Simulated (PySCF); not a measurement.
Isomers of C4H6. Isolated molecules, 0 K electronic values unless said otherwise. Strings in code marks are SMILES.

Calculation: PySCF 2.14.0 with PBE-D3(BJ)/def2-TZVP // CAM-B3LYP-D3(BJ)/def2-TZVP. All candidates: neutral, multiplicity 1. Delta-SCF ions had no search for a lower state. Excitations are Tamm–Dancoff values on a coarser integration grid. The basis has no diffuse functions, so Rydberg states are missing or too high.

```json
{
 "HOMO": "-6.30 eV",
 "vertical ionisation energy (Delta-SCF)": "9.71 eV",
 "T1 excitation (TDA)": "4.47 eV"
}
```

Q: Name which member has these values.
A) `C=C1CC1`
B) `C1[C@H]2C[C@@H]12`
C) `C#CCC`

A: A, `C=C1CC1`. The others give `C1[C@H]2C[C@@H]12`: -5.86 eV, 9.23 eV, 6.59 eV; `C#CCC`: -6.46 eV, 9.96 eV, 5.54 eV
